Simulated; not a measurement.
Input file for the program: U-CCSD(T)/6-31G on Si2, 2S+1 = 3, a point of a bond scan (R = 7.257 Å).

Input:
```yaml
crystal:
  periodic: [false, false, false]
  atoms:
    - {symbol: Si, position_ang: [-0.00000000, -0.00000000, -1.13385520]}
    - {symbol: Si, position_ang: [0.00000000, 0.00000000, 6.12281808]}
basis:
  gaussian:
    orbitals: 6-31G
magnetization: {spin_polarized: true, initial_magnetization: 2}
correlation: {method: ccsd_t, electrons: outside_noble_gas}
scf: {omitted_lower_state_checks: [cluster_reference]}
```

The log:

```
Functional definition: HF
[...]
these checks for a lower state are left out or cut short: cluster_reference
integrals: 0.00 GiB planned
280 factors; integrals over basis functions are off by at most 1.4e-4 eV
mean field: 0.05 GiB planned
mean field evaluation 1: about -15714.5617 eV, gradient 3.0e0 eV
mean field evaluation 2: about -15714.5621 eV, gradient 3.0e0 eV
mean field evaluation 4: about -15714.7385 eV, gradient 2.0e-1 eV
mean field evaluation 8: about -15714.7389 eV, gradient 2.8e-3 eV
mean field evaluation 16: about -15718.2934 eV, gradient 5.8e-1 eV
mean field evaluation 32: about -15718.3034 eV, gradient 4.5e-3 eV
mean field evaluation 64: about -15718.3038 eV, gradient 1.7e-4 eV
mean field evaluation 96: about -15718.3038 eV, gradient 1.9e-5 eV
mean field evaluation 128: about -15718.2780 eV, gradient 7.1e-1 eV
mean field evaluation 160: about -15718.3038 eV, gradient 1.2e-4 eV
mean field evaluation 192: about -15714.7175 eV, gradient 9.5e-1 eV
mean field evaluation 224: about -15714.5617 eV, gradient 3.0e0 eV
mean field evaluation 256: about -15715.1045 eV, gradient 2.9e-2 eV
mean field evaluation 288: about -15714.7425 eV, gradient 5.0e0 eV
mean field evaluation 320: about -15718.2560 eV, gradient 1.1e0 eV
mean field evaluation 352: about -15718.3038 eV, gradient 1.0e-3 eV
mean field evaluation 384: about -15718.3038 eV, gradient 4.4e-9 eV
mean field evaluation 416: about -15718.3038 eV, gradient 4.6e-4 eV
mean field evaluation 448: about -15718.3038 eV, gradient 6.4e-5 eV
mean field evaluation 480: about -15718.3038 eV, gradient 2.9e-3 eV
mean field evaluation 512: about -15718.3038 eV, gradient 1.9e-4 eV
mean field evaluation 544: about -15718.3038 eV, gradient 2.4e-3 eV
mean field evaluation 576: about -15718.3038 eV, gradient 1.8e-4 eV
mean field evaluation 608: about -15718.3039 eV, gradient 1.2e-2 eV
mean field evaluation 640: about -15718.3038 eV, gradient 2.8e-4 eV
mean field evaluation 672: about -15718.3038 eV, gradient 1.5e-6 eV
mean field evaluation 704: about -15718.3038 eV, gradient 1.3e-4 eV
mean field evaluation 736: about -15715.6467 eV, gradient 3.3e0 eV
mean field evaluation 768: about -15718.3038 eV, gradient 1.1e-5 eV
mean field evaluation 800: about -15718.3038 eV, gradient 9.3e-5 eV
mean field evaluation 832: about -15718.3038 eV, gradient 4.6e-5 eV
mean field evaluation 864: about -15718.3038 eV, gradient 1.5e-4 eV
mean field evaluation 896: about -15718.3038 eV, gradient 6.7e-8 eV
mean field evaluation 928: about -15718.3015 eV, gradient 5.0e-5 eV
mean field evaluation 960: about -15718.3037 eV, gradient 7.9e-3 eV
mean field evaluation 992: about -15718.3007 eV, gradient 4.7e-5 eV
mean field evaluation 1024: about -15718.3038 eV, gradient 1.6e-3 eV
mean field evaluation 1056: about -15718.3038 eV, gradient 3.4e-5 eV
mean field evaluation 1088: about -15718.3038 eV, gradient 1.6e-4 eV
mean field evaluation 1120: about -15718.3038 eV, gradient 5.4e-4 eV
mean field evaluation 1152: about -15718.2943 eV, gradient 5.0e-1 eV
mean field evaluation 1184: about -15718.3038 eV, gradient 1.6e-3 eV
mean field evaluation 1216: about -15718.3038 eV, gradient 1.1e-4 eV
mean field evaluation 1248: about -15718.3038 eV, gradient 2.0e-4 eV
mean field evaluation 1280: about -15718.3038 eV, gradient 6.3e-5 eV
mean field evaluation 1312: about -15718.3038 eV, gradient 7.9e-3 eV
mean field evaluation 1344: about -15718.3038 eV, gradient 1.7e-2 eV
mean field evaluation 1376: about -15718.3000 eV, gradient 2.1e-6 eV
mean field evaluation 1408: about -15718.3040 eV, gradient 1.4e-3 eV
mean field evaluation 1440: about -15715.1777 eV, gradient 1.4e-1 eV
mean field evaluation 1472: about -15711.7614 eV, gradient 2.3e-5 eV
mean field evaluation 1504: about -15718.3038 eV, gradient 2.1e-4 eV
mean field -15718.30383322 eV, -577.6370116219 hartree, gradient 1.3e-10 eV, S^2 3.000008; 44 other end points of the search recorded, 0 dependent functions left out
10 core orbitals not correlated
reference -15718.30383322 eV, -577.6370116219 hartree; 5, 3 occupied and 11, 13 virtual orbitals, 280 factors
second order -0.82409446 eV of doubles, -0.00000000 eV of singles
coupled cluster: 0.05 GiB planned
cycle   1  -1.13689990 eV  change   -3.1e-1 eV  update   6.5e-2
cycle   2  -1.35801654 eV  change   -2.2e-1 eV  update   3.7e-2
cycle   3  -1.38359091 eV  change   -2.6e-2 eV  update   2.7e-2
cycle   4  -1.60143971 eV  change   -2.2e-1 eV  update   2.6e-2
cycle   5  -1.72736334 eV  change   -1.3e-1 eV  update   1.5e-2
cycle   6  -1.72535206 eV  change    2.0e-3 eV  update   1.6e-3
cycle   7  -1.73093033 eV  change   -5.6e-3 eV  update   7.6e-4
cycle   8  -1.72633071 eV  change    4.6e-3 eV  update   3.6e-4
cycle   9  -1.72840243 eV  change   -2.1e-3 eV  update   2.7e-4
cycle  10  -1.72938133 eV  change   -9.8e-4 eV  update   1.1e-4
cycle  11  -1.72755029 eV  change    1.8e-3 eV  update   1.1e-4
cycle  12  -1.72901480 eV  change   -1.5e-3 eV  update   1.1e-4
cycle  13  -1.72851341 eV  change    5.0e-4 eV  update   6.3e-5
cycle  14  -1.72851269 eV  change    7.2e-7 eV  update   2.1e-5
cycle  15  -1.72851235 eV  change    3.5e-7 eV  update   9.8e-6
coupled cluster: 0.05 GiB planned
perturbative correction -0.08467040 eV, -0.0031115799 hartree
WARN: these amplitudes may be one of several solutions (largest doubles amplitude 0.79, level shift 0.00 eV)
Total energy: -15720.11701597 eV, -577.7036448590 hartree
Checks for a lower state left out: cluster_reference
```

The calculation finished and met its thresholds. Its determinant has ⟨S²⟩ = 3.00, a mixture of spin states.

Warnings raised: other roots.

Cost: very roughly 50 core-seconds.
